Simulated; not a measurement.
# C₃H₅FO: geometry optimisation

The task: find the minimum of C₃H₅FO nearest to the start.

Method: RKS PBE0-D4/def2-SVP; program: unnamed code.

**1. The system as given**

SMILES `FC1COC1`, 10 atoms, charge 0, spin multiplicity 1.

Atoms are counted from 1 here; the program's logs count them from 0.

Bond lengths: F1–C2 1.377 Å, C2–C3 1.538 Å, C2–C5 1.537 Å, C2–H6 1.111 Å, C3–O4 1.443 Å, C3–H7 1.116 Å, C3–H8 1.112 Å, O4–C5 1.443 Å, C5–H9 1.116 Å, C5–H10 1.112 Å. Angles: F1–C2–C3 116.6°, F1–C2–C5 116.4°, F1–C2–H6 108.6°, C3–C2–C5 84.4°, C3–C2–H6 114.7°, C5–C2–H6 114.7°, C2–C3–O4 91.1°, C2–C3–H7 111.6°, C2–C3–H8 118.1°, O4–C3–H7 113.1°, O4–C3–H8 112.6°, H7–C3–H8 109.4°, C3–O4–C5 91.4°, C2–C5–O4 91.1°, C2–C5–H9 111.5°, C2–C5–H10 118.2°, O4–C5–H9 113.1°, O4–C5–H10 112.6° and more.

Geometry (Å):

```xyz
10
charge 0, multiplicity 1
F    -0.79529   -0.17547    1.73783
C    -0.66580   -0.00348    0.37791
C     0.22096   -1.01825   -0.36243
O     0.99395    0.04716   -0.95479
C     0.38114    1.02226   -0.08493
H    -1.67779    0.13535   -0.05980
H     0.81082   -1.64377    0.34919
H    -0.25559   -1.67461   -1.12267
H     1.04361    1.33734    0.75616
H     0.02721    1.92226   -0.63357
```

**2. Relaxation**

File input.yaml:

```yaml
crystal:
  periodic: [false, false, false]
  atoms:
    - { symbol: F, position_ang: [-0.795289, -0.175465, 1.737827] }
    - { symbol: C, position_ang: [-0.665802, -0.003482, 0.37791] }
    - { symbol: C, position_ang: [0.220955, -1.01825, -0.36243] }
    - { symbol: O, position_ang: [0.99395, 0.047162, -0.954788] }
    - { symbol: C, position_ang: [0.381136, 1.022263, -0.084925] }
    - { symbol: H, position_ang: [-1.677791, 0.13535, -0.059802] }
    - { symbol: H, position_ang: [0.810816, -1.643768, 0.349191] }
    - { symbol: H, position_ang: [-0.255588, -1.674612, -1.122672] }
    - { symbol: H, position_ang: [1.043607, 1.337344, 0.756155] }
    - { symbol: H, position_ang: [0.027205, 1.922258, -0.633566] }
basis:
  gaussian: { orbitals: def2-SVP }
hamiltonian:
  xc: pbe0
  dispersion: d4
output:
  forces: true
relax:
  f_tol: 0.003
  max_steps: 120
```

The run is started by

```bash
dft run input.yaml --threads 1 --pin off --max-ram 2560MiB --backend cpu --events-out ev --progress --plain --runs-dir out
```

The program printed, shortened:

```text
Warning: RAYON_NUM_THREADS=1 ignored (pool sized by the plan → 1); use --threads N
[...]
Functional definition: PBE0
[...]
1057 factors; integrals over basis functions are off by at most 3.4e-4 eV
[...]
mean field -7940.47935115 eV, -291.8072339047 hartree, gradient 4.6e-5 eV, S^2 0.000000; 0 other end points of the search recorded, 0 dependent functions left out
[...]
reference -7940.47937115 eV, -291.8072346396 hartree; 20, 20 occupied and 75, 75 virtual orbitals, 1057 factors
relax step   1: F+E_penalty+E_count = -7940.60887093 eV  Δ(F+E_penalty+E_count) = +0.000e0 eV  max|allowed force component| = 6.428e-1 eV/Å  Δτ_max = 0.0000 Å  (25 SCF iters, accepted)
[...]
relax step   3: F+E_penalty+E_count = -7940.63706699 eV  Δ(F+E_penalty+E_count) = -3.882e-3 eV  max|allowed force component| = 3.610e-2 eV/Å  Δτ_max = 0.0100 Å  (29 SCF iters, accepted)
[...]
relax step   5: F+E_penalty+E_count = -7940.63741499 eV  Δ(F+E_penalty+E_count) = -1.839e-4 eV  max|allowed force component| = 1.880e-2 eV/Å  Δτ_max = 0.0101 Å  (29 SCF iters, accepted)
[...]
relax step   7: F+E_penalty+E_count = -7940.63760105 eV  Δ(F+E_penalty+E_count) = -3.393e-5 eV  max|allowed force component| = 7.978e-3 eV/Å  Δτ_max = 0.0073 Å  (22 SCF iters, accepted)
[...]
relax step   8: F+E_penalty+E_count = -7940.63760797 eV  Δ(F+E_penalty+E_count) = -6.913e-6 eV  max|allowed force component| = 3.334e-3 eV/Å  Δτ_max = 0.0015 Å  (19 SCF iters, accepted)
[...]
relax step   9: F+E_penalty+E_count = -7940.63760869 eV  Δ(F+E_penalty+E_count) = -7.241e-7 eV  max|allowed force component| = 1.534e-3 eV/Å  Δτ_max = 0.0006 Å  (19 SCF iters, accepted)
1057 factors; integrals over basis functions are off by at most 3.2e-4 eV
[...]
mean field -7940.50759096 eV, -291.8082716983 hartree, gradient 2.6e-5 eV, S^2 0.000000; 1 other end points of the search recorded, 0 dependent functions left out
[...]
reference -7940.50761064 eV, -291.8082724215 hartree; 20, 20 occupied and 75, 75 virtual orbitals, 1057 factors
Total energy: -7940.63762837 eV, -291.8130504851 hartree
Atom 0 at    -0.764303    -0.178692     1.724849 Å, force    -0.000160    -0.000004     0.000513 eV/Å
Atom 1 at    -0.659526    -0.003908     0.377955 Å, force    -0.000780    -0.000249     0.000720 eV/Å
Atom 2 at     0.220213    -1.009765    -0.360820 Å, force    -0.000371     0.001534     0.000074 eV/Å
Atom 3 at     1.016246     0.038879    -0.906891 Å, force     0.000407     0.000034    -0.000103 eV/Å
Atom 4 at     0.379412     1.014444    -0.085772 Å, force    -0.000648    -0.001432    -0.000336 eV/Å
Atom 5 at    -1.670790     0.132014    -0.037238 Å, force    -0.000339     0.000174    -0.000124 eV/Å
Atom 6 at     0.779169    -1.658621     0.338556 Å, force     0.000597    -0.000253     0.000009 eV/Å
Atom 7 at    -0.255261    -1.632013    -1.137276 Å, force     0.000337    -0.000106    -0.000412 eV/Å
Atom 8 at     1.016641     1.360786     0.748830 Å, force     0.000595     0.000131     0.000059 eV/Å
Atom 9 at     0.021398     1.885679    -0.659293 Å, force     0.000362     0.000170    -0.000400 eV/Å
Dipole moment:    -0.239216     0.028537    -0.071541 e Å
```

Wall time 40 s (1 thread of Arm Neoverse V1, shared host); peak memory 0.19 GiB.

Energy and force along the way:

```csv
step,energy from step 1 (eV),largest force component (eV/Å)
1,0.0000,0.6428
2,-0.0243,0.2568
3,-0.0282,0.0361
4,-0.0284,0.0201
5,-0.0285,0.0188
6,-0.0287,0.0191
7,-0.0287,0.0080
8,-0.0287,0.0033
9,-0.0287,0.0015
```

Bond lengths before and after, largest changes first:

```csv
bond,before (Å),after (Å),change (Å)
C3–O4,1.443,1.425,-0.018
O4–C5,1.443,1.425,-0.018
F1–C2,1.377,1.362,-0.015
C2–C3,1.538,1.527,-0.011
C3–H7,1.116,1.106,-0.010
C5–H9,1.116,1.106,-0.010
C2–C5,1.537,1.527,-0.010
C2–H6,1.111,1.102,-0.010
```

**3. Results**

| quantity | value |
| --- | --- |
| energy gained | 0.0287 eV |
| root mean square move | 0.034 Å |
| dipole moment | 1.21 D |

What this shows: Bond lengths: F1–C2 1.362 Å, C2–C3 1.527 Å, C2–C5 1.527 Å, C2–H6 1.102 Å, C3–O4 1.425 Å, C3–H7 1.106 Å, C3–H8 1.103 Å, O4–C5 1.425 Å, C5–H9 1.106 Å, C5–H10 1.103 Å. Angles: F1–C2–C3 116.0°, F1–C2–C5 116.0°, F1–C2–H6 108.5°, C3–C2–C5 84.3°, C3–C2–H6 115.3°, C5–C2–H6 115.3°, C2–C3–O4 91.3°, C2–C3–H7 111.8°, C2–C3–H8 117.6°, O4–C3–H7 113.1°, O4–C3–H8 112.7°, H7–C3–H8 109.4°, C3–O4–C5 91.9°, C2–C5–O4 91.3°, C2–C5–H9 111.8°, C2–C5–H10 117.6°, O4–C5–H9 113.1°, O4–C5–H10 112.7° and more. No frequencies were computed here.
